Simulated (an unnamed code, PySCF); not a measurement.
Species: C6H6N, net charge 0, doublet state. It need not be the lowest isomer of its formula. SMILES: N#CC1=C[CH]CC1
Geometry from a B3LYP-D3(BJ)/def2-TZVP (unnamed code) optimisation:
```xyz
13

C     -1.6736    -0.9708     0.4533
C     -1.7909     0.5244     0.4096
C     -0.5953     1.1058     0.0912
C      0.3967     0.1288    -0.1026
C     -0.1883    -1.2486     0.1060
C      1.7303     0.3670    -0.4379
N      2.8432     0.5405    -0.7165
H     -2.3554    -1.4456    -0.2585
H     -1.9434    -1.3637     1.4381
H     -2.7089     1.0585     0.6067
H     -0.4193     2.1676    -0.0029
H      0.3322    -1.7788     0.9070
H     -0.0805    -1.8609    -0.7923
```
Charge 0, spin multiplicity 2.
Markedly spin-contaminated UHF reference, which strains HF, MP2 and, less, CCSD(T): N#CC1=C[CH]CC1.

Quantity: enthalpy of formation at 298 K (from the atomisation energy, B3LYP-D3(BJ)/def2-TZVP harmonic zero-point and thermal terms from PySCF, and the atoms' enthalpies of formation in the G2/97 table; no spin-orbit terms, and no core term in the frozen-core levels), in kcal/mol. Correlated levels leave the core frozen unless marked. UHF or UKS for open shells. Spin-orbit coupling is left out. No relativistic terms. The coupled-cluster limit lacks core correlation, which all-electron functionals hold. CBS marks a two-point X^-3 extrapolation of the correlation energy; Hartree-Fock from the larger set.

```csv
level,program,enthalpy of formation at 298 K (kcal/mol)
BLYP/def2-TZVPD,unnamed code,73.1
revPBE-D3(BJ)/def2-TZVPD,unnamed code + dftd3,51.7
r2SCANh/def2-TZVPD,unnamed code,69.7
r2SCAN0-D4/def2-TZVPD,unnamed code + dftd4,82.6
HSE06-D3(BJ)/def2-TZVPD,unnamed code + dftd3,42.0
CAM-B3LYP-D4/def2-TZVPD,unnamed code + dftd4,60.3
MP2/STO-3G,unnamed code,117.7
```

Question: Estimate the value at CCSD(T)/CBS(cc-pVTZ,cc-pVQZ) as computed with the unnamed code.

Answer: 73.9 kcal/mol, so MP2/STO-3G differs from it by 43.8 kcal/mol.
